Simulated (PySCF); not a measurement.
**One shape, several levels: triplet C3H7Cl**

Aim: a comparison of 6 runs (UHF/STO-3G, U-revPBE/6-31G*, U-wB97M-V/6-31G*, UM06-L/6-31G*, UTPSS/6-31G*, UCCSD(T)/6-31G*) of triplet C3H7Cl. The job is set up through a Python script.

Program for the calculation: PySCF 2.14.0.

1 further run of the same task is left out (set aside as unsound or not needed).

**1. The system as given**

The species is C3H7Cl (11 atoms), meant as a triplet with charge 0. SMILES of the parent species: `CCCCl`. The shape is that of a PBE0-D4/def2-TZVP optimisation. This is one conformer, not always the lowest. That shape belongs to the parent species and isn't relaxed for this state.

Bond lengths: C1–C2 1.517 Å, C2–C3 1.511 Å, C3–Cl4 1.790 Å, C1–H5 1.091 Å, C1–H6 1.092 Å, C1–H7 1.094 Å, C2–H8 1.094 Å, C2–H9 1.097 Å, C3–H10 1.089 Å, C3–H11 1.091 Å. Some angles: C1–C2–C3 114.0°, C2–C3–Cl4 112.2°, C1–C2–H8 110.4°, C1–C2–H9 109.9°, C3–C2–H8 109.0°, C3–C2–H9 106.7°, C2–C1–H5 111.0°, C2–C1–H6 111.0°, C2–C1–H7 111.1°, C2–C3–H10 111.6°.

**2. The energy at UHF/STO-3G (run 1)**

Contents of job.py:

```python
from pyscf import gto, scf

mol = gto.M(
    atom='''
C       -0.811400       1.004000       0.042600
C       -0.136300      -0.246800       0.573600
C        0.973200      -0.768100      -0.310500
Cl       0.367700      -1.319700      -1.901800
H       -1.275800       0.816000      -0.927000
H       -1.588000       1.349300       0.727700
H       -0.090500       1.816700      -0.083200
H       -0.872100      -1.041800       0.726600
H        0.310900      -0.042500       1.554000
H        1.471500      -1.627200       0.136700
H        1.716000       0.003200      -0.518100
''',
    basis='sto-3g',
    spin=2,
    max_memory=1860,
    verbose=3,
)

mf = scf.UHF(mol)
mf.conv_tol = 1e-10
mf.kernel()
if not mf.converged:
    mf = mf.newton().run(mf.mo_coeff, mf.mo_occ)

e_final = mf.e_tot
print('E = %.10f Eh' % e_final)
```

Launch:

```bash
$ OMP_NUM_THREADS=1 python job.py
```

Log:

```text
WARN: HOMO 0.212957762425398 >= LUMO -0.332158299390526

WARN: HOMO 0.0295543419787371 >= LUMO -0.0676633244343386

converged SCF energy = -570.573518468178  <S^2> = 2.0074631  2S+1 = 3.0049713
E = -570.5735184682 Eh
```

It took 0.66 s on 1 thread of Arm Neoverse V2, shared host; peak memory 0.1 GiB.

**3. The energy at U-revPBE/6-31G(d) (spherical functions) (run 2)**

Contents of input.py:

```python
from pyscf import gto, dft

mol = gto.M(
    atom='''
C       -0.811400       1.004000       0.042600
C       -0.136300      -0.246800       0.573600
C        0.973200      -0.768100      -0.310500
Cl       0.367700      -1.319700      -1.901800
H       -1.275800       0.816000      -0.927000
H       -1.588000       1.349300       0.727700
H       -0.090500       1.816700      -0.083200
H       -0.872100      -1.041800       0.726600
H        0.310900      -0.042500       1.554000
H        1.471500      -1.627200       0.136700
H        1.716000       0.003200      -0.518100
''',
    basis='6-31g*',
    max_memory=1860,
    spin=2,
    verbose=3,
)

mf = dft.UKS(mol, xc='revpbe')
mf.conv_tol = 1e-10
mf.grids.level = 5
mf.kernel()
if not mf.converged:
    mf = mf.newton().run(mf.mo_coeff, mf.mo_occ)

etot = mf.e_tot
print(f'total energy: {etot:.8f} hartree')
```

Launch:

```bash
$ OMP_NUM_THREADS=1 python input.py
```

Log:

```text
WARN: HOMO -0.0467858688173983 >= LUMO -0.319044646500261

WARN: HOMO 0.0529273188622978 >= LUMO -0.178675400457229

WARN: HOMO 0.0228554809464523 >= LUMO -0.208519724119395

WARN: HOMO -0.00524444162553372 >= LUMO -0.248531432989975

WARN: HOMO -0.00725510052650291 >= LUMO -0.249483129845181

WARN: HOMO -0.00580409218486588 >= LUMO -0.249994839052534

WARN: HOMO -0.00667472643768185 >= LUMO -0.249916277698759

WARN: HOMO -0.00639850422843269 >= LUMO -0.249666350622694

WARN: HOMO -0.00645817710273899 >= LUMO -0.249709468946774

WARN: HOMO -0.0064435877321829 >= LUMO -0.249698106423273

WARN: HOMO -0.00644918654313464 >= LUMO -0.249702203697322

WARN: HOMO -0.00643052887783258 >= LUMO -0.249679719394875

WARN: HOMO -0.00643901020064508 >= LUMO -0.249683400764346

WARN: HOMO -0.00643604528042596 >= LUMO -0.249682808275115

WARN: HOMO -0.0064358465356289 >= LUMO -0.249681752571129

WARN: HOMO -0.00643708993139835 >= LUMO -0.24968198776814

WARN: HOMO -0.00643595200439773 >= LUMO -0.249681992468247

converged SCF energy = -578.33976208595  <S^2> = 2.0022815  2S+1 = 3.0015206
total energy: -578.33976209 hartree
```

Run time: 41 s. Hardware: 1 thread of Arm Neoverse V2, shared host; peak memory 0.4 GiB.

Runs 3 to 4 aren't shown in full; the table further down has their settings and results.

**4. A single-point energy at UTPSS/6-31G(d) (spherical functions) (run 5)**

Contents of calc.py:

```python
from pyscf import gto, dft

mol = gto.M(
    atom=[
    ('C', (-0.811400, 1.004000, 0.042600)),
    ('C', (-0.136300, -0.246800, 0.573600)),
    ('C', (0.973200, -0.768100, -0.310500)),
    ('Cl', (0.367700, -1.319700, -1.901800)),
    ('H', (-1.275800, 0.816000, -0.927000)),
    ('H', (-1.588000, 1.349300, 0.727700)),
    ('H', (-0.090500, 1.816700, -0.083200)),
    ('H', (-0.872100, -1.041800, 0.726600)),
    ('H', (0.310900, -0.042500, 1.554000)),
    ('H', (1.471500, -1.627200, 0.136700)),
    ('H', (1.716000, 0.003200, -0.518100)),
],
    basis='6-31g*',
    spin=2,
    verbose=3,
    max_memory=1860,
)

myscf = dft.UKS(mol, xc='tpss')
myscf.grids.level = 5
myscf.conv_tol = 1e-10
myscf.kernel()
if not myscf.converged:
    myscf = myscf.newton().run(myscf.mo_coeff, myscf.mo_occ)

e_final = myscf.e_tot
print('E = %.10f Eh' % e_final)
```

Launch:

```bash
$ OMP_NUM_THREADS=1 python calc.py
```

Log:

```text
WARN: HOMO -0.0468953957435652 >= LUMO -0.325044010946224

WARN: HOMO 0.0472683566578946 >= LUMO -0.188840524580335

WARN: HOMO 0.0197138992479284 >= LUMO -0.210188935777933

WARN: HOMO -0.00895294395661272 >= LUMO -0.250014541720485

WARN: HOMO -0.011934200955892 >= LUMO -0.250758076483159

WARN: HOMO -0.0106446378438263 >= LUMO -0.250916494463463

WARN: HOMO -0.0116469294117545 >= LUMO -0.250916127702969

WARN: HOMO -0.0113983806999789 >= LUMO -0.250735357678346

WARN: HOMO -0.0114330975508579 >= LUMO -0.250751180134254

WARN: HOMO -0.0114241154968764 >= LUMO -0.250745563653377

WARN: HOMO -0.0114303917923864 >= LUMO -0.250751482243266

WARN: HOMO -0.011421431879258 >= LUMO -0.250740451442653

WARN: HOMO -0.0114271738064935 >= LUMO -0.250745475240501

WARN: HOMO -0.0114197867827834 >= LUMO -0.250731248421803

WARN: HOMO -0.0114262235416684 >= LUMO -0.250732263249268

WARN: HOMO -0.0114233375403594 >= LUMO -0.250730844633606

WARN: HOMO -0.0114235468742105 >= LUMO -0.250731840957941

WARN: HOMO -0.0114235897147319 >= LUMO -0.250731580869181

WARN: HOMO -0.0114232364338092 >= LUMO -0.250731435786834

converged SCF energy = -578.505206382233  <S^2> = 2.0034243  2S+1 = 3.002282
E = -578.5052063822 Eh
```

Wall time 100 s (1 thread of Arm Neoverse V2, shared host); peak memory 0.47 GiB.

**5. A single-point energy at UCCSD(T)/6-31G(d) (spherical functions) (run 6)**

Contents of run.py:

```python
from pyscf import gto, cc

mol = gto.Mole()
mol.atom = [
    ('C', (-0.811400, 1.004000, 0.042600)),
    ('C', (-0.136300, -0.246800, 0.573600)),
    ('C', (0.973200, -0.768100, -0.310500)),
    ('Cl', (0.367700, -1.319700, -1.901800)),
    ('H', (-1.275800, 0.816000, -0.927000)),
    ('H', (-1.588000, 1.349300, 0.727700)),
    ('H', (-0.090500, 1.816700, -0.083200)),
    ('H', (-0.872100, -1.041800, 0.726600)),
    ('H', (0.310900, -0.042500, 1.554000)),
    ('H', (1.471500, -1.627200, 0.136700)),
    ('H', (1.716000, 0.003200, -0.518100)),
]
mol.basis = '6-31g*'
mol.verbose = 3
mol.charge = 0
mol.spin = 2
mol.max_memory = 1860
mol.build()

mf = mol.UHF()
mf.conv_tol = 1e-10
mf.kernel()
if not mf.converged:
    mf = mf.newton().run(mf.mo_coeff, mf.mo_occ)

mycc = cc.CCSD(mf, frozen=8)
mycc.kernel()
e_t = mycc.ccsd_t()
etot = mycc.e_tot + e_t
print(f'total energy: {etot:.8f} hartree')
```

Launch:

```bash
$ OMP_NUM_THREADS=1 python run.py
```

Log:

```text
WARN: HOMO 0.0910680316179859 >= LUMO -0.346405554076325

WARN: HOMO -0.108535920878982 >= LUMO -0.14898103317021

converged SCF energy = -576.90778193501  <S^2> = 2.0141625  2S+1 = 3.0094269
E(UCCSD) = -577.4670392250739  E_corr = -0.5592572900640049
UCCSD(T) correction = -0.0148002052177493
total energy: -577.48183943 hartree
```

Wall time 2 min (1 thread of Arm Neoverse V2, shared host); peak memory 0.88 GiB.

**6. The series**

```csv
run,level,integration grid,nlc grid,energy (Eh),dipole moment (D) of the reference,HOMO energy (eV),⟨S²⟩,wall time
1,UHF/STO-3G,–,–,-570.573518,0.85,-2.28,2.007,0.66 s
2,U-revPBE/6-31G* (spherical functions),5,–,-578.339762,1.32,-0.18,2.002,41 s
3,U-wB97M-V/6-31G* (spherical functions),5,1,-578.349448,0.76,-3.45,2.003,4.1 min
4,UM06-L/6-31G* (spherical functions),5,–,-578.429352,1.28,-0.34,2.005,88 s
5,UTPSS/6-31G* (spherical functions),5,–,-578.505206,1.25,-0.31,2.003,100 s
6,UCCSD(T)/6-31G* (spherical functions),–,–,-577.481839,0.38,-4.55,2.014,2 min
```

**7. Outcome**

```
                                                         quantity          value
                                              run 6: total energy  -577.48184 Eh
                      run 6: dipole moment (Hartree–Fock density)         0.38 D
run 6: HOMO energy (Hartree–Fock orbitals) (highest over α and β)       -4.55 eV
 run 6: LUMO energy (Hartree–Fock orbitals) (lowest over α and β)       -1.02 eV
               run 6: correlation energy (8 core orbitals frozen)     -574.1 mEh
                                            run 6: (T) correction     -14.80 mEh
                         run 6: ⟨S²⟩ of the reference determinant          2.014
                                             run 6: T1 diagnostic          0.015
```

**Reading.** Over runs 1, 2, 3, 4, 5 the dipole moment (its size) runs from 0.76 D (U-wB97M-V/6-31G*) to 1.32 D (U-revPBE/6-31G*). Totals of different functionals can't be ranked against each other. In run 1 the basis is minimal, so the values are rough. All runs together took 9.9 min, the longest 4.1 min.
